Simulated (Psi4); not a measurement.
# C2H2S (ethynethiol) at PBE/aug-cc-pVDZ (sweep point 1)

Aim: the energy change on altering one bond length of C2H2S (ethynethiol) at PBE/aug-cc-pVDZ (sweep point 1), from 2 runs. 

The results are computed with Psi4 1.11.

### 1 The molecule

C2H2S: 5 atoms, total charge 0, spin state singlet. SMILES: `C#CS`. Geometry: relaxed at PBE0-D4/def2-TZVP.

Bond lengths: C1–C2 1.204 Å, C2–S3 1.679 Å, C1–H4 1.064 Å, S3–H5 1.346 Å. Angles: C1–C2–S3 175.2°, C2–C1–H4 179.3°, C2–S3–H5 96.7°.

### 2 A single-point energy at PBE/aug-cc-pVDZ (sweep point 1)

calc.dat reads:

```
memory 1600 mb

molecule {
  C     -1.196800    -0.342000     0.001900
  C      0.000700    -0.223700     0.026100
  S      1.678900    -0.197600     0.083400
  H     -2.256800    -0.433400    -0.021800
  H      1.823900     1.123100    -0.131000
  symmetry c1
}

set puream true
set scf_type pk
set dft_radial_points 99
set dft_spherical_points 590

E = energy('pbe/aug-cc-pVDZ')
```

The run is started by

```console
$ psi4 calc.dat calc.out -n 1
```

calc.out:

```text
[...]
  Running in c1 symmetry.
[...]
  Nuclear repulsion =   78.999381575899974
[...]
  Multiplicity = 1
[...]
  Nalpha       = 15
  Nbeta        = 15
[...]
    Number of basis functions: 91
[...]
   @RKS iter   1:  -474.82127003390178    6.58956e-02   9.12487e-03 ADIIS/DIIS
[...]
   @RKS iter  10:  -475.25943506913421   -2.20952e-08   3.99858e-07 DIIS
[...]
    Orbital Energies [Eh]
    ---------------------
    Doubly Occupied:
       1A    -88.112842     2A     -9.928129     3A     -9.904879
       4A     -7.722329     5A     -5.746203     6A     -5.741648
       7A     -5.734059     8A     -0.752497     9A     -0.663710
      10A     -0.494512    11A     -0.444286    12A     -0.367151
      13A     -0.311623    14A     -0.260461    15A     -0.215278
[...]
  @RKS Final Energy:  -475.25943506913421
   => Energetics <=
    Nuclear Repulsion Energy =             78.9993815758999745
    One-Electron Energy =                -809.4943964636602232
    Two-Electron Energy =                 292.1613240370745075
    DFT Exchange-Correlation Energy =     -36.9257442184484574
    Empirical Dispersion Energy =           0.0000000000000000
    VV10 Nonlocal Energy =                  0.0000000000000000
    Total Energy =                       -475.2594350691342129
[...]
 Multipole Moments:
 ------------------------------------------------------------------------------------
     Multipole            Electronic (a.u.)      Nuclear  (a.u.)        Total (a.u.)
 ------------------------------------------------------------------------------------
 L = 1.  Multiply by 2.5417464519 to convert [e a0] to [Debye]
 Dipole X            :          1.6350241           -1.6366175           -0.0015934
 Dipole Y            :         -0.7350489            1.0482953            0.3132464
 Dipole Z            :          0.1822826           -0.2344416           -0.0521590
 Magnitude           :                                                    0.3175632
[...]
```

Wall time 9 s (1 thread of AMD EPYC 9R45 (Zen 5), shared host); peak memory 0.8 GiB.

### 3 The distorted shape at the same level

c2h2s.inp reads:

```
memory 1.6 GB

molecule {
  0 1
  C     -1.225801    -0.606152     0.044782
  C     -0.028301    -0.487852     0.068982
  S      1.649899    -0.461752     0.126282
  H     -2.285801    -0.697552     0.021082
  H      1.823900     1.123100    -0.131000
  units angstrom
  symmetry c1
}

set {
  puream true
  scf_type pk
  dft_radial_points 99
  dft_spherical_points 590
}

energy('pbe/aug-cc-pVDZ')
```

The run is started by

```console
$ psi4 -i c2h2s.inp -o c2h2s.out -n 1
```

c2h2s.out:

```text
[...]
  Running in c1 symmetry.
[...]
  Nuclear repulsion =   77.798636155992895
[...]
  Multiplicity = 1
[...]
  Nalpha       = 15
  Nbeta        = 15
[...]
    Number of basis functions: 91
[...]
   @RKS iter   1:  -474.73518992375364    7.19465e-02   9.79545e-03 ADIIS/DIIS
[...]
   @RKS iter  10:  -475.24276517011850   -6.20592e-08   7.53678e-07 DIIS
[...]
    Orbital Energies [Eh]
    ---------------------
    Doubly Occupied:
       1A    -88.123999     2A     -9.929230     3A     -9.906707
       4A     -7.729220     5A     -5.753340     6A     -5.749668
       7A     -5.740838     8A     -0.743312     9A     -0.658183
      10A     -0.487983    11A     -0.425164    12A     -0.361513
      13A     -0.310794    14A     -0.260621    15A     -0.214042
[...]
  @RKS Final Energy:  -475.24276517011850
   => Energetics <=
    Nuclear Repulsion Energy =             77.7986361559928952
    One-Electron Energy =                -807.1153607027976022
    Two-Electron Energy =                 290.9333799438605865
    DFT Exchange-Correlation Energy =     -36.8594205671743751
    Empirical Dispersion Energy =           0.0000000000000000
    VV10 Nonlocal Energy =                  0.0000000000000000
    Total Energy =                       -475.2427651701185027
[...]
 Multipole Moments:
 ------------------------------------------------------------------------------------
     Multipole            Electronic (a.u.)      Nuclear  (a.u.)        Total (a.u.)
 ------------------------------------------------------------------------------------
 L = 1.  Multiply by 2.5417464519 to convert [e a0] to [Debye]
 Dipole X            :          1.5629014           -1.6103883           -0.0474869
 Dipole Y            :         -0.9903942            1.2872008            0.2968066
 Dipole Z            :          0.2221168           -0.2732251           -0.0511084
 Magnitude           :                                                    0.3048955
[...]
```

Wall time 9.6 s (1 thread of AMD EPYC 9R45 (Zen 5), shared host); peak memory 0.8 GiB.

### 4 Summary of results

At PBE/aug-cc-pVDZ (sweep point 1):

| quantity | value |
| --- | --- |
| first shape: total energy | -475.25944 Eh |
| first shape: dipole moment | 0.81 D |
| first shape: HOMO energy | -5.86 eV |
| first shape: LUMO energy | -1.33 eV |
| first shape: HOMO–LUMO gap | 4.53 eV |
| distorted shape: total energy | -475.24277 Eh |
| distorted shape: dipole moment | 0.77 D |
| distorted shape: HOMO energy | -5.82 eV |
| distorted shape: LUMO energy | -2.57 eV |
| distorted shape: HOMO–LUMO gap | 3.25 eV |
| energy change with the S3–H5 bond stretched from 1.346 to 1.615 Å | 0.454 eV |

What this shows: With the S3–H5 bond stretched from 1.346 to 1.615 Å the energy rises by 0.45 eV (10.5 kcal/mol). The first shape isn't relaxed at this level, so the change isn't measured from a minimum.
